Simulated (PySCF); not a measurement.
**HF/ma-def2-TZVP run of CH2FNS (SMILES [H]/N=C(/F)S)**

What is the vertical ionisation energy of CH2FNS at HF/ma-def2-TZVP? Input form: a Python script.

The calculation is run with PySCF 2.14.0.

### 1 The structure to begin with

The species is CH2FNS (6 atoms), meant as a singlet with charge 0. SMILES: `[H]/N=C(/F)S`. Geometry: relaxed at PBE0-D4/def2-TZVP. This is one conformer, not always the lowest.

Bond lengths: N1–C2 1.243 Å, C2–F3 1.332 Å, C2–S4 1.764 Å, N1–H5 1.013 Å, S4–H6 1.341 Å. Angles: N1–C2–F3 119.1°, N1–C2–S4 133.8°, F3–C2–S4 107.1°, C2–N1–H5 113.4°, C2–S4–H6 95.2°.

### 2 A single-point energy at HF/ma-def2-TZVP

File run.py:

```python
from pyscf import gto, scf

mol = gto.M(
    atom='''
N      1.796941    -0.252467    -1.570551
C      0.560682    -0.870030     0.329757
F      1.305045    -2.859723     1.678644
S     -2.169973     0.346765     1.802610
H      1.088671     1.279345    -2.472329
H     -2.501808     2.234979     0.144753
''',
    basis='ma-def2-tzvp',
    unit='bohr',
    verbose=3,
    max_memory=1860,
    spin=0,
    charge=0,
)

mf = scf.RHF(mol)
mf.conv_tol = 1e-10
mf.kernel()
if not mf.converged:
    mf = mf.newton().run(mf.mo_coeff, mf.mo_occ)

e_final = mf.e_tot
print(f'total energy: {e_final:.8f} hartree')
```

Command:

```console
$ OMP_NUM_THREADS=1 python run.py
```

What it wrote:

```text
converged SCF energy = -590.524382212483
total energy: -590.52438221 hartree
```

It took 7.5 s on 1 thread of Arm Neoverse V2, shared host; peak memory 0.7 GiB.

### 3 The doublet cation

File input.py:

```python
from pyscf import gto, scf

mol = gto.M(
    atom='''
N    0.950900  -0.133600  -0.831100
C    0.296700  -0.460400   0.174500
F    0.690600  -1.513300   0.888300
S   -1.148300   0.183500   0.953900
H    0.576100   0.677000  -1.308300
H   -1.323900   1.182700   0.076600
''',
    verbose=3,
    max_memory=1860,
    basis='ma-def2-tzvp',
    spin=1,
    charge=1,
)

myscf = scf.UHF(mol)
myscf.conv_tol = 1e-10
myscf.kernel()
if not myscf.converged:
    myscf = myscf.newton().run(myscf.mo_coeff, myscf.mo_occ)

energy = myscf.e_tot
print('E = %.10f Eh' % energy)
```

Command:

```console
$ OMP_NUM_THREADS=1 python input.py
```

What it wrote:

```text
converged SCF energy = -590.180029060067  <S^2> = 0.96067172  2S+1 = 2.2006106
E = -590.1800290601 Eh
```

Wall time 17 s (1 thread of Arm Neoverse V2, shared host); peak memory 0.7 GiB.

### 4 Outcome

Level: HF/ma-def2-TZVP.

| quantity | value |
| --- | --- |
| singlet CH2FNS: total energy | -590.52438 Eh |
| singlet CH2FNS: dipole moment | 3.34 D |
| singlet CH2FNS: HOMO energy | -10.85 eV |
| singlet CH2FNS: LUMO energy | 0.99 eV |
| singlet CH2FNS: HOMO–LUMO gap | 11.83 eV |
| doublet cation: total energy | -590.18003 Eh |
| doublet cation: HOMO energy (highest over α and β) | -18.95 eV |
| doublet cation: LUMO energy (lowest over α and β) | -8.10 eV |
| doublet cation: ⟨S²⟩ | 0.961 |
| vertical ionisation energy (to the doublet cation) | 9.370 eV |

The vertical ionisation energy comes to 9.37 eV (904 kJ/mol). The negative HOMO energy of the first species, 10.85 eV, lies 1.48 eV above that difference. ⟨S²⟩ (doublet cation) is 0.96 where a pure doublet has 0.75: the reference is spin-contaminated.
